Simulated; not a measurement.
Results at the PBE0-D4/def2-TZVP geometry: HOMO energy (PBE/def2-TZVPP) -4.91 eV; HOMO energy (PBE0/def2-TZVPP) -5.95 eV; HOMO–LUMO gap (PBE/def2-TZVPP) 2.11 eV.

Task: Which molecule gave them?
A. `[CH2]1[NH][AlH]1`
B. `C1=CSCC1`
C. `CC(C)=C=S`
D. `C#CCCS`

Result: C. The others give `[CH2]1[NH][AlH]1`: -5.18, -6.43, 3.70; `C1=CSCC1`: -4.76, -5.83, 3.99; `C#CCCS`: -5.60, -6.84, 5.10.

Wall times of runs on species here: PBE0-D4/def2-TZVP vibrational analysis (3 runs), 42 s to 2.5 min each. They ran on 2 to 4 threads of Arm Neoverse V2 (where recorded). Some shared hosts; development build.
